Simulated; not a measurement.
Strength of the N–H bond: SiH2(NH2)2 → SiH2(NH)(NH2) + H

Species: SiH2(NH2)2, singlet; SiH2(NH)(NH2), doublet; H atom, doublet. 

Shapes, held fixed at every level: PBE0-D4/def2-TZVP. Flexible molecules stand in one conformer, not always the lowest. Programs: an electronic-structure code. The zero-point and thermal change to 298 K, harmonic and unscaled (PBE0-D4/def2-TZVP), is -31.4 kJ/mol.

| level | kind | ΔH(298 K) (kJ/mol) | less CCSD(T)/CBS estimate | core time (sum over the molecules) |
| --- | --- | --- | --- | --- |
| HF/def2-SVP | Hartree–Fock | +339.2 | -131.1 | – |
| PBE-D4/def2-TZVPP | GGA | +447.4 | -22.9 | 14 s |
| r2SCAN-D4/def2-TZVPP | meta-GGA | +443.2 | -27.1 | 21 s |
| PBE0-D4/def2-TZVPP | global hybrid | +448.6 | -21.7 | 14 s |
| MP2/def2-SVP | perturbation theory | +451.8 | -18.5 | – |
| CCSD(T)/def2-SVP | coupled cluster or CI | +442.7 | -27.6 | 15 s |
| CCSD(T)/CBS estimate | coupled cluster or CI | +470.3 | 0.0 | 82 s |

The highest level, CCSD(T)/CBS estimate, gives ΔH(298 K) = +470.3 kJ/mol; the levels span +339.2 to +470.3. The column of differences is taken from that level and isn't an error. Hartree–Fock misses the correlation of the pair that is broken and comes out low. No measured value is set beside it here. Open shells run unrestricted unless RO is named. The CBS estimate extrapolates MP2 from def2-TZVPP and def2-QZVPP and adds CCSD(T) − MP2 in the triple-zeta set, cores frozen. Core time is wall time times threads, on shared x86 and Arm servers, and rough.

Time and hardware: 15 of the runs behind this (inputs of 8 to 11 atoms) needed 0.9 s to 2 min of wall time each (median 3.9 s), on 2 to 4 threads of AMD EPYC 7R13 or Intel Xeon Platinum 8488C (where recorded). Some hosts were shared, so the times are rough. The program was a development build.
